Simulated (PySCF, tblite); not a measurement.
# C₃H₇F: metal-cation adducts, part 4 of 4

tblite 0.8.0 and PySCF 2.14.0. Atoms count from 0.

### Step 26. Metal-cation adducts: BLYP-D3(BJ)/def2-TZVP

This step combines the energies above: geometries from PBE0-D3(BJ)/def2-SVP, zero-point and thermal terms from GFN2-xTB.

The job: settings as JSON, then the geometry in Å.

```
{"job": {"kind": "mc", "partners": ["Cu+", "Ga+", "Li+"], "geom": {"xc": "PBE0", "basis": "def2-SVP", "d3": "d3bj", "grid": 1}, "level": {"xc": "BLYP", "basis": "def2-TZVP", "d3": "d3bj"}}, "charge": 0, "multiplicity": 1}
C     -1.199060    -0.454005     0.132968
C     -0.107160     0.548425    -0.162915
C      1.289147    -0.024092    -0.078391
F     -0.210077     1.588084     0.747210
H     -1.064917    -0.877464     1.140358
H     -1.182154    -1.278100    -0.595853
H     -2.186307     0.028372     0.089598
H     -0.268036     0.986893    -1.165258
H      1.470235    -0.439978     0.924811
H      1.428385    -0.826899    -0.817830
H      2.038515     0.757792    -0.268818
```

Output (the driver's rows laid out field by field):

```text
metal-cation adducts, BLYP-D3(BJ)/def2-TZVP // PBE0-D3(BJ)/def2-SVP

row 1
  formula                 C3H7CuF
  charge                  1
  multiplicity            1
  smiles                  CC(C)F.[Cu+]
  kept                    yes
  pieces                  1
  point_group             C1
  partner                 Cu+
  start_atom              3
  bound_to                3 F 2.031
  nearest                 3 F 2.031
  parent_bonds_kept       yes
  electronic              176.73
  enthalpy                179.43
  free_energy             147.61
  partner_charge          0.832

row 2
  formula                 C3H7FGa
  charge                  1
  multiplicity            1
  smiles                  CC(C)F.[Ga+]
  kept                    yes
  pieces                  2
  point_group             Cs
  partner                 Ga+
  start_atom              3
  nearest                 3 F 2.078
  parent_bonds_kept       yes
  electronic              126.47
  enthalpy                127.98
  free_energy             100.75
  partner_charge          0.764

row 3
  formula                 C3H7FLi
  charge                  1
  multiplicity            1
  smiles                  CC(C)F.[Li+]
  kept                    yes
  pieces                  1
  point_group             C1
  partner                 Li+
  start_atom              3
  bound_to                3 F 1.7
  nearest                 3 F 1.7
  parent_bonds_kept       yes
  electronic              160.25
  enthalpy                160.51
  free_energy             131.76
  partner_charge          0.943
```

Run time: 2 min. Hardware: 1 thread of Arm Neoverse N1, shared host.

Energy given off on binding (kJ/mol, gas phase, 298 K for the thermal columns):

```csv
partner,nearest atom,electronic,enthalpy,free energy
Cu+,"F3, 2.03 Å",176.7,179.4,147.6
Ga+,"F3, 2.08 Å",126.5,128.0,100.8
Li+,"F3, 1.70 Å",160.2,160.5,131.8
```

### Step 27. Single point (C₃H₇F): r2SCAN/def2-SVPD

Geometry: PBE0-D3(BJ)/def2-SVP.

The job, as its differences from that of step 26:

```diff
@@ -1,2 +1,2 @@
-{"job": {"kind": "mc", "partners": ["Cu+", "Ga+", "Li+"], "geom": {"xc": "PBE0", "basis": "def2-SVP", "d3": "d3bj", "grid": 1}, "level": {"xc": "BLYP", "basis": "def2-TZVP", "d3": "d3bj"}}, "charge": 0, "multiplicity": 1}
+{"job": {"kind": "sp", "xc": "r2SCAN", "basis": "def2-SVPD", "grid": 3, "scf": {"damp": 0.5}}, "charge": 0, "multiplicity": 1}
 C     -1.199060    -0.454005     0.132968
```

The log of the run:

```text
damping 0.50 in the first 6 cycles
final grid: 125272 points
cycle   1  E = -218.0510580594  dE =  5.632e-02  |g| = 5.121e-01  |ddm| = 3.787e+00
cycle   2  E = -218.1050190754  dE = -5.396e-02  |g| = 1.353e-01  |ddm| = 5.575e-01
cycle   3  E = -218.1076224537  dE = -2.603e-03  |g| = 4.702e-02  |ddm| = 1.360e-01
cycle   4  E = -218.1079595727  dE = -3.371e-04  |g| = 2.026e-02  |ddm| = 6.232e-02
cycle   5  E = -218.1080162883  dE = -5.672e-05  |g| = 8.278e-03  |ddm| = 2.438e-02
cycle   6  E = -218.1080041625  dE =  1.213e-05  |g| = 1.234e-02  |ddm| = 2.596e-02
cycle   7  E = -218.1079467067  dE =  5.746e-05  |g| = 2.234e-02  |ddm| = 2.447e-02
cycle   8  E = -218.1080294657  dE = -8.276e-05  |g| = 9.130e-05  |ddm| = 1.566e-02
cycle   9  E = -218.1080294669  dE = -1.256e-09  |g| = 5.196e-05  |ddm| = 1.764e-04
converged SCF energy = -218.1080294669
```

Run time: 23 s. Hardware: 1 thread of Arm Neoverse N1, shared host; peak memory 0.71 GiB.

### Step 28. Single point (C₃H₇CuF+): r2SCAN/def2-SVPD

Geometry: PBE0-D3(BJ)/def2-SVP.

The job: settings as JSON, then the geometry in Å.

```
{"job": {"kind": "sp", "xc": "r2SCAN", "basis": "def2-SVPD", "grid": 3, "scf": {"damp": 0.5}}, "charge": 1, "multiplicity": 1}
C     -1.161468    -0.139426     0.244668
C      0.037209     0.591774    -0.311217
C      1.370735    -0.042592    -0.063358
F      0.018311     1.876014     0.368957
H     -1.020798    -0.359068     1.326670
H     -1.313995    -1.122423    -0.227540
H     -2.101370     0.419339     0.043786
H     -0.107247     0.848700    -1.370731
H      1.522168    -0.260721     1.004289
H      1.435869    -0.987495    -0.623042
H      2.179660     0.612969    -0.413164
Cu    -1.520953     1.790350     1.691438
```

The log of the run:

```text
damping 0.50 in the first 6 cycles
final grid: 145912 points
cycle   1  E = -1855.5926149945  dE =  2.481e+00  |g| = 3.782e+00  |ddm| = 6.465e+00
cycle   2  E = -1856.8449032235  dE = -1.252e+00  |g| = 2.583e+00  |ddm| = 8.250e+00
cycle   3  E = -1857.6477900206  dE = -8.029e-01  |g| = 1.819e+00  |ddm| = 6.914e+00
cycle   4  E = -1857.8291462354  dE = -1.814e-01  |g| = 1.376e+00  |ddm| = 3.901e+00
cycle   5  E = -1857.9495108688  dE = -1.204e-01  |g| = 1.130e+00  |ddm| = 3.273e+00
cycle   6  E = -1857.5640869902  dE =  3.854e-01  |g| = 1.846e+00  |ddm| = 3.791e+00
cycle   7  E = -1822.9603203889  dE =  3.460e+01  |g| = 6.522e+00  |ddm| = 2.183e+01
cycle   8  E = -1857.5815089117  dE = -3.462e+01  |g| = 1.315e+00  |ddm| = 2.214e+01
cycle   9  E = -1857.8927490139  dE = -3.112e-01  |g| = 1.107e+00  |ddm| = 7.286e+00
cycle  10  E = -1858.0885063808  dE = -1.958e-01  |g| = 3.576e-01  |ddm| = 1.982e+00
cycle  11  E = -1858.1177364034  dE = -2.923e-02  |g| = 1.665e-01  |ddm| = 8.536e-01
cycle  12  E = -1858.1217644744  dE = -4.028e-03  |g| = 8.364e-02  |ddm| = 3.268e-01
cycle  13  E = -1858.1228932241  dE = -1.129e-03  |g| = 2.109e-02  |ddm| = 1.005e-01
cycle  14  E = -1858.1229832574  dE = -9.003e-05  |g| = 2.886e-03  |ddm| = 4.022e-02
cycle  15  E = -1858.1229849499  dE = -1.693e-06  |g| = 9.456e-04  |ddm| = 5.271e-03
cycle  16  E = -1858.1229851541  dE = -2.042e-07  |g| = 2.708e-04  |ddm| = 1.575e-03
cycle  17  E = -1858.1229851724  dE = -1.834e-08  |g| = 6.395e-05  |ddm| = 5.477e-04
cycle  18  E = -1858.1229851733  dE = -9.122e-10  |g| = 1.684e-05  |ddm| = 1.600e-04
converged SCF energy = -1858.1229851733
```

It took 80 s on 1 thread of Arm Neoverse N1, shared host; peak memory 0.73 GiB.

### Step 29. Single point (Cu+): r2SCAN/def2-SVPD

Geometry: atom.

The job: settings as JSON, then the geometry in Å.

```
{"job": {"kind": "sp", "xc": "r2SCAN", "basis": "def2-SVPD", "grid": 3, "scf": {"damp": 0.5}}, "charge": 1, "multiplicity": 1}
Cu     0.000000     0.000000     0.000000
```

The log of the run:

```text
damping 0.50 in the first 6 cycles
final grid: 20640 points
cycle   1  E = -1638.4983509315  dE =  1.328e+00  |g| = 2.431e+00  |ddm| = 1.841e+00
cycle   2  E = -1639.2550683694  dE = -7.567e-01  |g| = 1.960e+00  |ddm| = 2.685e+00
cycle   3  E = -1639.9036296751  dE = -6.486e-01  |g| = 5.086e-01  |ddm| = 1.258e+00
cycle   4  E = -1639.9301147292  dE = -2.649e-02  |g| = 2.154e-01  |ddm| = 3.078e-01
cycle   5  E = -1639.9353827136  dE = -5.268e-03  |g| = 9.152e-02  |ddm| = 1.328e-01
cycle   6  E = -1639.9328460680  dE =  2.537e-03  |g| = 1.635e-01  |ddm| = 1.101e-01
cycle   7  E = -1639.9233144642  dE =  9.532e-03  |g| = 3.179e-01  |ddm| = 2.050e-01
cycle   8  E = -1639.9364750973  dE = -1.316e-02  |g| = 2.835e-03  |ddm| = 1.326e-01
cycle   9  E = -1639.9364761589  dE = -1.062e-06  |g| = 2.391e-04  |ddm| = 1.115e-03
cycle  10  E = -1639.9364761663  dE = -7.468e-09  |g| = 3.280e-05  |ddm| = 1.169e-04
converged SCF energy = -1639.9364761663
```

Wall time 0.99 s (1 thread of Arm Neoverse N1, shared host).

### Step 30. Single point (C₃H₇FGa+): r2SCAN/def2-SVPD

Geometry: PBE0-D3(BJ)/def2-SVP.

The job: settings as JSON, then the geometry in Å.

```
{"job": {"kind": "sp", "xc": "r2SCAN", "basis": "def2-SVPD", "grid": 3, "scf": {"damp": 0.5}}, "charge": 1, "multiplicity": 1}
C     -1.212483    -0.495063     0.087379
C     -0.110701     0.458073    -0.242052
C      1.291417    -0.015379    -0.039566
F     -0.287831     1.634427     0.710678
H     -1.096484    -0.911690     1.098247
H     -1.170103    -1.330326    -0.628949
H     -2.200233    -0.024848    -0.012709
H     -0.254860     0.952872    -1.212285
H      1.436374    -0.425341     0.970292
H      1.490345    -0.821576    -0.762769
H      2.021401     0.783668    -0.227789
Ga    -0.547212     3.335239     1.875417
```

The log of the run:

```text
damping 0.50 in the first 6 cycles
final grid: 146176 points
cycle   1  E = -2142.3978704131  dE = -2.680e-01  |g| = 6.654e-01  |ddm| = 4.170e+00
cycle   2  E = -2142.4707014196  dE = -7.283e-02  |g| = 1.936e-01  |ddm| = 9.671e-01
cycle   3  E = -2142.4757033008  dE = -5.002e-03  |g| = 7.502e-02  |ddm| = 2.081e-01
cycle   4  E = -2142.4765646958  dE = -8.614e-04  |g| = 3.688e-02  |ddm| = 1.343e-01
cycle   5  E = -2142.4767709485  dE = -2.063e-04  |g| = 1.900e-02  |ddm| = 5.382e-02
cycle   6  E = -2142.4766212865  dE =  1.497e-04  |g| = 3.614e-02  |ddm| = 6.583e-02
cycle   7  E = -2142.4759406928  dE =  6.806e-04  |g| = 7.269e-02  |ddm| = 8.056e-02
cycle   8  E = -2142.4768457585  dE = -9.051e-04  |g| = 2.994e-04  |ddm| = 5.423e-02
cycle   9  E = -2142.4768457684  dE = -9.864e-09  |g| = 2.715e-04  |ddm| = 9.743e-04
cycle  10  E = -2142.4768457770  dE = -8.632e-09  |g| = 1.578e-05  |ddm| = 2.623e-04
converged SCF energy = -2142.4768457770
```

Run time: 48 s. Hardware: 1 thread of Arm Neoverse N1, shared host; peak memory 0.73 GiB.

### Step 31. Single point (Ga+): r2SCAN/def2-SVPD

Geometry: atom.

The job: settings as JSON, then the geometry in Å.

```
{"job": {"kind": "sp", "xc": "r2SCAN", "basis": "def2-SVPD", "grid": 3, "scf": {"damp": 0.5}}, "charge": 1, "multiplicity": 1}
Ga     0.000000     0.000000     0.000000
```

The log of the run:

```text
damping 0.50 in the first 6 cycles
final grid: 20904 points
cycle   1  E = -1924.2880428021  dE = -2.929e-01  |g| = 4.559e-01  |ddm| = 6.278e-01
cycle   2  E = -1924.3181207968  dE = -3.008e-02  |g| = 1.297e-01  |ddm| = 7.340e-01
cycle   3  E = -1924.3206863251  dE = -2.566e-03  |g| = 2.735e-02  |ddm| = 1.781e-01
cycle   4  E = -1924.3211178517  dE = -4.315e-04  |g| = 1.494e-02  |ddm| = 1.287e-01
cycle   5  E = -1924.3212344577  dE = -1.166e-04  |g| = 7.566e-03  |ddm| = 6.171e-02
cycle   6  E = -1924.3212854090  dE = -5.095e-05  |g| = 1.360e-03  |ddm| = 6.792e-02
cycle   7  E = -1924.3212866803  dE = -1.271e-06  |g| = 7.880e-04  |ddm| = 6.710e-03
cycle   8  E = -1924.3212867425  dE = -6.222e-08  |g| = 5.520e-04  |ddm| = 1.324e-03
cycle   9  E = -1924.3212867786  dE = -3.610e-08  |g| = 1.371e-05  |ddm| = 4.936e-04
cycle  10  E = -1924.3212867786  dE = -3.547e-11  |g| = 1.194e-06  |ddm| = 6.184e-05
converged SCF energy = -1924.3212867786
```

Wall time 1.1 s (1 thread of Arm Neoverse N1, shared host).

### Step 32. Single point (C3H7FLi+): r2SCAN/def2-SVPD

Geometry: PBE0-D3(BJ)/def2-SVP.

The job: settings as JSON, then the geometry in Å.

```
{"job": {"kind": "sp", "xc": "r2SCAN", "basis": "def2-SVPD", "grid": 3, "scf": {"damp": 0.5}}, "charge": 1, "multiplicity": 1}
C     -1.241179    -0.410749     0.129016
C     -0.113284     0.508591    -0.222214
C      1.272601    -0.029567    -0.049255
F     -0.224638     1.680479     0.695362
H     -1.123869    -0.823552     1.141805
H     -1.239032    -1.253129    -0.579110
H     -2.215417     0.090014     0.041685
H     -0.254470     0.979256    -1.205427
H      1.422004    -0.440077     0.960195
H      1.423272    -0.846841    -0.770641
H      2.032567     0.736775    -0.255423
Li    -0.393055     2.995593     1.759223
```

The log of the run:

```text
damping 0.50 in the first 6 cycles
final grid: 139000 points
cycle   1  E = -225.3845822166  dE =  2.117e-01  |g| = 5.357e-01  |ddm| = 4.004e+00
cycle   2  E = -225.4365843077  dE = -5.200e-02  |g| = 1.453e-01  |ddm| = 6.249e-01
cycle   3  E = -225.4398388988  dE = -3.255e-03  |g| = 6.028e-02  |ddm| = 1.688e-01
cycle   4  E = -225.4403433788  dE = -5.045e-04  |g| = 2.485e-02  |ddm| = 9.400e-02
cycle   5  E = -225.4404327271  dE = -8.935e-05  |g| = 1.076e-02  |ddm| = 3.325e-02
cycle   6  E = -225.4404059705  dE =  2.676e-05  |g| = 1.708e-02  |ddm| = 4.330e-02
cycle   7  E = -225.4402946045  dE =  1.114e-04  |g| = 3.102e-02  |ddm| = 3.443e-02
cycle   8  E = -225.4404539684  dE = -1.594e-04  |g| = 1.068e-04  |ddm| = 2.269e-02
cycle   9  E = -225.4404539703  dE = -1.912e-09  |g| = 4.939e-05  |ddm| = 2.192e-04
converged SCF energy = -225.4404539703
```

Run time: 31 s. Hardware: 1 thread of Arm Neoverse N1, shared host; peak memory 0.72 GiB.

### Step 33. Single point (Li+): r2SCAN/def2-SVPD

Geometry: atom.

The job: settings as JSON, then the geometry in Å.

```
{"job": {"kind": "sp", "xc": "r2SCAN", "basis": "def2-SVPD", "grid": 3, "scf": {"damp": 0.5}}, "charge": 1, "multiplicity": 1}
Li     0.000000     0.000000     0.000000
```

The log of the run:

```text
damping 0.50 in the first 6 cycles
final grid: 13728 points
cycle   1  E = -7.2773449782  dE =  1.790e-01  |g| = 2.327e-02  |ddm| = 8.165e-01
cycle   2  E = -7.2774422632  dE = -9.729e-05  |g| = 1.119e-02  |ddm| = 1.485e-02
cycle   3  E = -7.2774642081  dE = -2.194e-05  |g| = 5.610e-03  |ddm| = 6.897e-03
cycle   4  E = -7.2774696535  dE = -5.445e-06  |g| = 2.867e-03  |ddm| = 3.390e-03
cycle   5  E = -7.2774710665  dE = -1.413e-06  |g| = 1.479e-03  |ddm| = 1.711e-03
cycle   6  E = -7.2774715781  dE = -5.116e-07  |g| = 6.116e-05  |ddm| = 1.743e-03
cycle   7  E = -7.2774715789  dE = -8.811e-10  |g| = 2.572e-06  |ddm| = 6.410e-05
converged SCF energy = -7.2774715789
```

Wall time 0.24 s (1 thread of Arm Neoverse N1, shared host).

### Step 34. Metal-cation adducts: r2SCAN/def2-SVPD

This step combines the energies above: geometries from PBE0-D3(BJ)/def2-SVP, zero-point and thermal terms from GFN2-xTB.

The job: settings as JSON, then the geometry in Å.

```
{"job": {"kind": "mc", "partners": ["Cu+", "Ga+", "Li+"], "geom": {"xc": "PBE0", "basis": "def2-SVP", "d3": "d3bj", "grid": 1}, "level": {"xc": "r2SCAN", "basis": "def2-SVPD", "grid": 3, "scf": {"damp": 0.5}}}, "charge": 0, "multiplicity": 1}
C     -1.199060    -0.454005     0.132968
C     -0.107160     0.548425    -0.162915
C      1.289147    -0.024092    -0.078391
F     -0.210077     1.588084     0.747210
H     -1.064917    -0.877464     1.140358
H     -1.182154    -1.278100    -0.595853
H     -2.186307     0.028372     0.089598
H     -0.268036     0.986893    -1.165258
H      1.470235    -0.439978     0.924811
H      1.428385    -0.826899    -0.817830
H      2.038515     0.757792    -0.268818
```

Output (the driver's rows laid out field by field):

```text
metal-cation adducts, r2SCAN/def2-SVPD // PBE0-D3(BJ)/def2-SVP

row 1
  formula                 C3H7CuF
  charge                  1
  multiplicity            1
  smiles                  CC(C)F.[Cu+]
  kept                    yes
  pieces                  1
  point_group             C1
  partner                 Cu+
  start_atom              3
  bound_to                3 F 2.031
  nearest                 3 F 2.031
  parent_bonds_kept       yes
  electronic              206.05
  enthalpy                208.75
  free_energy             176.93
  partner_charge          0.863

row 2
  formula                 C3H7FGa
  charge                  1
  multiplicity            1
  smiles                  CC(C)F.[Ga+]
  kept                    yes
  pieces                  2
  point_group             Cs
  partner                 Ga+
  start_atom              3
  nearest                 3 F 2.078
  parent_bonds_kept       yes
  electronic              124.79
  enthalpy                126.3
  free_energy             99.07
  partner_charge          0.777

row 3
  formula                 C3H7FLi
  charge                  1
  multiplicity            1
  smiles                  CC(C)F.[Li+]
  kept                    yes
  pieces                  1
  point_group             C1
  partner                 Li+
  start_atom              3
  bound_to                3 F 1.7
  nearest                 3 F 1.7
  parent_bonds_kept       yes
  electronic              144.28
  enthalpy                144.53
  free_energy             115.79
  partner_charge          0.946
```

It took 3.1 min on 1 thread of Arm Neoverse N1, shared host.

Energy given off on binding (kJ/mol, gas phase, 298 K for the thermal columns):

```csv
partner,nearest atom,electronic,enthalpy,free energy
Cu+,"F3, 2.03 Å",206.1,208.8,176.9
Ga+,"F3, 2.08 Å",124.8,126.3,99.1
Li+,"F3, 1.70 Å",144.3,144.5,115.8
```

### Step 35. Outcome

The summary covers parts 1 to 4.

| quantity | value |
| --- | --- |
| strongest single infrared mode (GFN2-xTB) | 1138 cm⁻¹, 74 km/mol |
| zero-point energy (GFN2-xTB) | 59.1 kcal/mol |
| point group | Cs |
| rotational constants (main isotopes) | 8.79, 8.12, 4.82 GHz |
| surface potential, least and greatest | -1.14 V and 0.88 V |
| binding enthalpy (−ΔH), Cu+ (wB97X-D3(BJ)/def2-TZVP) | 160.1 kJ/mol |
| binding enthalpy (−ΔH), Ga+ (wB97X-D3(BJ)/def2-TZVP) | 116.9 kJ/mol |
| binding enthalpy (−ΔH), Li+ (wB97X-D3(BJ)/def2-TZVP) | 151.3 kJ/mol |
| binding enthalpy (−ΔH), Cu+ (BLYP-D3(BJ)/def2-TZVP) | 179.4 kJ/mol |
| binding enthalpy (−ΔH), Ga+ (BLYP-D3(BJ)/def2-TZVP) | 128.0 kJ/mol |
| binding enthalpy (−ΔH), Cu+ (r2SCAN/def2-SVPD) | 208.8 kJ/mol |
| binding enthalpy (−ΔH), Ga+ (r2SCAN/def2-SVPD) | 126.3 kJ/mol |

In words: No mode is imaginary among the 27: a minimum at this level. The strongest single mode, at 1138 cm⁻¹, has its largest shares on C1, H7, H9 and H5 (the list is cut at 4 atoms). Unscaled tight-binding wavenumbers are off by several per cent, some by more. Its intensities can rank the bands wrongly. Relaxing lowered the energy by 0.027 eV in 2 steps; the close pair that moved most is C2–H9, from 1.086 to 1.100 Å (PBE0/def2-SVP). No frequency check was run at this level, so the end point may be a saddle. Steps that list no spin-orbit terms leave them out, which matters at and beside the heavy atoms. At wB97X-D3(BJ)/def2-TZVP the binding enthalpy (−ΔH) runs from 116.9 kJ/mol (Ga+) to 160.1 kJ/mol (Cu+). At BLYP-D3(BJ)/def2-TZVP the binding enthalpy (−ΔH) runs from 128.0 kJ/mol (Ga+) to 179.4 kJ/mol (Cu+). At r2SCAN/def2-SVPD the binding enthalpy (−ΔH) runs from 126.3 kJ/mol (Ga+) to 208.8 kJ/mol (Cu+).
